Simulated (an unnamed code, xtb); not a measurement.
**Two isomers of C4H7ClO**

We compare X, `C[C@H](C=O)CCl`, a singlet, with Y, `CCCC(=O)Cl`, a singlet. Both are isolated molecules in the gas phase, relaxed with B3LYP-D3(BJ)/def2-SVP; each stands in its lowest conformer found.

Q: Estimate E(Y) − E(X) at the level CCSD(T)/def2-SVP + ΔMP2/def2-TZVPP.

A: Calculated at CCSD(T)/def2-SVP + ΔMP2/def2-TZVPP: E(Y) − E(X) = −51.4 kJ/mol, so structure Y lies lower.

How the difference moves with the method:

| level | geometry | E(Y) − E(X) (kJ/mol) | departure from the last row (kJ/mol) | job, with rough time for the two |
| --- | --- | --- | --- | --- |
| GFN2-xTB | GFN2-xTB | −71.3 | −20.0 | optimisation |
| HF/STO-3G | GFN2-xTB | −55.6 | −4.3 | single point, 0.61 s |
| r2SCAN-D4/def2-SVP | GFN2-xTB | −70.6 | −19.3 | single point, 4.9 s |
| B3LYP-D3(BJ)/def2-SVP | B3LYP-D3(BJ)/def2-SVP | −62.3 | −10.9 | optimisation, 75 s |
| HF/def2-SVP | B3LYP-D3(BJ)/def2-SVP | −44.3 | +7.1 | part of the CCSD(T) run |
| MP2/def2-SVP | B3LYP-D3(BJ)/def2-SVP | −60.5 | −9.1 | part of the CCSD(T) run |
| CCSD(T)/def2-SVP | B3LYP-D3(BJ)/def2-SVP | −54.9 | −3.5 | single point |
| CCSD(T)/def2-SVP + ΔMP2/def2-TZVPP | B3LYP-D3(BJ)/def2-SVP | −51.4 |  | single point, 67 s |

As drawn, both hold the same kinds of bond in the same numbers.

The levels shown agree on the order. The largest departure from CCSD(T)/def2-SVP + ΔMP2/def2-TZVPP is that of GFN2-xTB, 20.0 kJ/mol. The last row adds to CCSD(T) the change of the MP2 difference between the two basis sets, here +3.5 kJ/mol.

With thermal terms from frequencies at re-optimised GFN2-xTB minima (ideal gas, soft modes damped towards free rotors, one conformer each, 298.15 K, 1 atm): on the last row, ΔE + ΔZPE = −47.7, ΔH = −48.1, ΔG = −46.5 kJ/mol.

The correlated steps freeze 10 core orbitals. Mirror images aren't counted in ΔG. Codes used: unnamed code, xtb 6.7.1; the last row on 2 threads of Intel(R) Xeon(R) Processor @ 2.70GHz on a shared host.

Wall time of the runs with 13 atoms in the input: unnamed code (10 runs), 0.28 to 38 s each. They ran on 2 threads of Intel Xeon at 2.7 GHz. The times give a sense of scale. The machines were shared, so the times are rough. The unnamed code was a development build.
